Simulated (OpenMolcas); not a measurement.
# A workflow on CClO+ (SMILES [O+]#CCl)

Wanted: a single-point energy (UHF/STO-3G), then the energy (CASSCF(6,6)/STO-3G), then a single-point energy (CASPT2(6,6)/STO-3G), then the energy (SC-NEVPT2(6,6)/STO-3G) of CClO+. 

The results are computed with OpenMolcas 26.06.

3 further runs of the same task are left out: 3 that didn't finish.

## (1) The structure to begin with

CClO+ has 3 atoms, charge +1, and is taken as a singlet. As SMILES, `[O+]#CCl`. The C2–Cl3 distance was set to 3.821 Å, away from the relaxed value. At this shape a bond of the SMILES string is far longer than usual.

Bond lengths: O1–C2 1.122 Å.

## (2) The energy at UHF/STO-3G (run 1)

struct.xyz

```xyz
3

O     -1.917030     2.898237    -0.725401
C     -1.314240     1.979827    -0.498091
Cl     0.751910    -1.137410     0.284450
```

step1.input

```
>>> EXPORT MOLCAS_PRINT=2

&gateway
 baslib=$CurrDir
 coord=struct.xyz
 basis=STO-3G
 group=NoSym

&seward

&scf
 uhf
 charge=1
 scramble=0.25
 prorbitals=1 1
```

The basis set STO-3G is read from a file made from the Basis Set Exchange's data (not shown).

The run is started by

```
$ export MOLCAS_MEM=1860
$ pymolcas step1.input > step1.log
```

The log of the run:

```text
--- Start Module: gateway ---
[...]
--- Stop Module: gateway /rc=_RC_ALL_IS_WELL_ ---
--- Start Module: seward ---
[...]
      Basis functions           19
--- Stop Module: seward /rc=_RC_ALL_IS_WELL_ ---
--- Start Module: scf ---
[...]
       Convergence after  38 Iterations
[...]
::    Total SCF energy                               -565.3619513087
[...]
      Total spin, S                                     0.7732502200
[...]
      Total electronic charge=   30.000000
      Total            charge=    1.000000
[...]
      Dipole Moment (debye):
      Origin of the operator (angstrom)=   -0.3199    0.4819   -0.1212
                   X= -5.0222E+00               Y=  7.5705E+00               Z= -1.9029E+00           Total=  9.2820E+00
      Center of Charge (angstrom)
[...]
--- Stop Module: scf /rc=_RC_ALL_IS_WELL_ ---
[...]
```

Run time: 2.4 s. Hardware: 1 thread of Arm Neoverse V1, shared host; peak memory 0.37 GiB.

## (3) The energy at CASSCF(6,6)/STO-3G (run 2)

struct.xyz is that of step 2.

step2.inp

```
&GATEWAY
  BasLib=$CurrDir
  Coord=struct.xyz
  Basis=STO-3G
  Group=NoSym

&SEWARD

&RASSCF
  FileOrb=$CurrDir/step1.UnaOrb
  Spin=1
  Nactel=6 0 0
  Inactive=12
  Ras2=6
  OrbListing=Nothing
  OrbAppear=Compact
```

The basis set STO-3G is read from a file made from the Basis Set Exchange's data (not shown).

The run is started by

```
$ export MOLCAS_MEM=1860
$ pymolcas step2.inp > step2.log
```

The log of the run:

```text
--- Start Module: gateway ---
[...]
--- Stop Module: gateway /rc=_RC_ALL_IS_WELL_ ---
--- Start Module: seward ---
[...]
      Basis functions           19
--- Stop Module: seward /rc=_RC_ALL_IS_WELL_ ---
--- Start Module: rasscf ---
[...]
      Number of active orbitals                  6
[...]
      Spin quantum number                      0.0
[...]
      Active orbitals                            6
[...]
      Number of CSFs                           175
[...]
      Number of root(s) required                 1
[...]
      Convergence after  8 iterations
[...]
      printout of CI-coefficients larger than  0.05 for root  1
      energy=    -565.453858
      conf/sym  111111     Coeff  Weight
             1  222000  -0.66770 0.44582
            11  220200   0.66768 0.44579
            18  2udud0  -0.11539 0.01332
            26  u2du0d  -0.11537 0.01331
            31  202020   0.10282 0.01057
            39  ud20ud   0.09019 0.00813
[...]
      Natural orbitals and occupation numbers for root  1
      sym 1:   1.907101   1.907073   1.000026   0.999974   0.092927   0.092899
      ************************************************************************************************************************
      *                                                    Final results                                                     *
[...]
::    RASSCF root number  1 Total energy:   -565.45385816
[...]
      Total electronic charge=   30.000000
      Total            charge=    1.000000
[...]
      Dipole Moment (debye):
      Origin of the operator (angstrom)=   -0.3199    0.4819   -0.1212
                   X= -5.1349E+00               Y=  7.7419E+00               Z= -1.9454E+00           Total=  9.4915E+00
      Center of Charge (angstrom)
[...]
--- Stop Module: rasscf /rc=_RC_ALL_IS_WELL_ ---
[...]
```

Run time: 1.9 s. Hardware: 1 thread of Arm Neoverse V1, shared host; peak memory 0.37 GiB.

## (4) A single-point energy at CASPT2(6,6)/STO-3G (run 3)

struct.xyz is that of step 3.

step3.input

```
>>> EXPORT MOLCAS_PRINT=2

&gateway
 baslib
 $CurrDir
 coord
 struct.xyz
 basis
 STO-3G
 group
 NoSym

&seward

&rasscf
 fileorb
 $CurrDir/step2.RasOrb
 spin
 1
 nactel
 6 0 0
 inactive
 12
 ras2
 6
 orblisting
 Nothing
 orbappear
 Compact

&caspt2
 imaginary
 0.1
 frozen
 7
```

The basis set STO-3G is read from a file made from the Basis Set Exchange's data (not shown).

The run is started by

```
$ export MOLCAS_MEM=1860
$ pymolcas step3.input > step3.log
```

The log of the run:

```text
--- Start Module: gateway ---

                                              &GATEWAY

                       available to each process: 1.9 GB of memory, 1 thread

 Basis Set     1 Label: O.STO-3G
 Basis set is read from library:.
 basistype.tbl is not found

 Basis Set     2 Label: C.STO-3G
 Basis set is read from library:.
 basistype.tbl is not found

 Basis Set     3 Label: CL.STO-3G
 Basis set is read from library:.
 basistype.tbl is not found

++    Symmetry information:
      ---------------------

[... 213 lines left out ...]
      Note: transformation to natural orbitals
[... 11 lines left out ...]
      Natural orbitals and occupation numbers for root  1
[... 20 lines left out ...]
      Final state energy(ies):
[... 47 lines left out ...]
      Natural orbitals for root   1 are written to the RASORB.1 file
[... 71 lines left out ...]
 Compute H0 matrices for state    1
[... 4 lines left out ...]
********************************************************************************
  CASPT2 EQUATION SOLUTION
--------------------------------------------------------------------------------
 Invalid disk address                    -8
 I/O error in DaFile_checkarg
 Unit =                    45

--- Stop Module: caspt2 /rc=-6 ---

.########################.
.# Non-zero return code #.
.########################.

    Timing: Wall=1.56 User=1.16 System=0.38
```

It took 1.8 s on 1 thread of Arm Neoverse V1, shared host; peak memory 0.37 GiB.

The job broke off with an error.

## (5) The energy at SC-NEVPT2(6,6)/STO-3G (run 4)

struct.xyz is that of step 4.

step4.inp

```
>>> EXPORT MOLCAS_PRINT=2

&GATEWAY
  BasLib=$CurrDir
  Coord=struct.xyz
  Basis=STO-3G
  Group=NoSym

&SEWARD

&RASSCF
  FileOrb=$CurrDir/step2.RasOrb
  Spin=1
  Nactel=6 0 0
  Inactive=12
  Ras2=6
  OrbListing=Nothing
  OrbAppear=Compact

&CASPT2
  SC-NEVPT2
  Frozen=7
```

The basis set STO-3G is read from a file made from the Basis Set Exchange's data (not shown).

The run is started by

```
$ export MOLCAS_MEM=1860
$ pymolcas step4.inp > step4.log
```

The log of the run:

```text
--- Start Module: gateway ---
[...]
      Basis functions           19
[...]
--- Start Module: rasscf ---
[...]
      Number of active orbitals                  6
[...]
      Spin quantum number                      0.0
[...]
      Active orbitals                            6
[...]
      Number of CSFs                           175
[...]
      Number of root(s) required                 1
[...]
      Convergence after  4 iterations
[...]
      printout of CI-coefficients larger than  0.05 for root  1
      energy=    -565.453858
      conf/sym  111111     Coeff  Weight
             1  222000  -0.66770 0.44582
            11  220200   0.66768 0.44579
            18  2udud0  -0.11539 0.01332
            26  u2du0d  -0.11537 0.01331
            31  202020   0.10282 0.01057
            39  ud20ud   0.09019 0.00813
[...]
      Natural orbitals and occupation numbers for root  1
      sym 1:   1.907100   1.907072   1.000026   0.999974   0.092928   0.092900
      ************************************************************************************************************************
      *                                                    Final results                                                     *
[...]
::    RASSCF root number  1 Total energy:   -565.45385816
[...]
      Total electronic charge=   30.000000
      Total            charge=    1.000000
[...]
      Dipole Moment (debye):
      Origin of the operator (angstrom)=   -0.3199    0.4819   -0.1212
                   X= -5.1349E+00               Y=  7.7419E+00               Z= -1.9454E+00           Total=  9.4915E+00
      Center of Charge (angstrom)
[...]
      E2 (Variational):          -0.0399721703
[...]
      E2 (Variational):          -0.0394567229
      Total energy:            -565.4933148798
[...]
      Reference weight:           0.98515
[...]
::    SC-NEVPT2 Root  1     Total energy:   -565.49331488
[...]
```

Wall time 1.9 s (1 thread of Arm Neoverse V1, shared host); peak memory 0.37 GiB.

## (6) Summary of results

```
                                  quantity                value
           run 1, UHF/STO-3G: total energy        -565.36195 Eh
            run 1, UHF/STO-3G: HOMO energy            -14.90 eV
            run 1, UHF/STO-3G: LUMO energy             -9.47 eV
          run 1, UHF/STO-3G: HOMO–LUMO gap              5.43 eV
                   run 1, UHF/STO-3G: ⟨S²⟩                1.371
   run 2, CASSCF(6,6)/STO-3G: total energy        -565.45386 Eh
run 4, SC-NEVPT2(6,6)/STO-3G: total energy        -565.49331 Eh
                 run 3, CASPT2(6,6)/STO-3G  no result (crashed)
```

In words: ⟨S²⟩ (run 1, UHF/STO-3G) is 1.37 where a pure singlet has 0.00: the reference is spin-contaminated. Mulliken charges (run 2, CASSCF(6,6)/STO-3G) run from +0.00 on Cl3 to +0.79 on C2. Mulliken charges (run 4, SC-NEVPT2(6,6)/STO-3G) of the CASSCF density run from +0.00 on Cl3 to +0.79 on C2; they depend strongly on the basis. 1 of the 4 runs did not end normally.
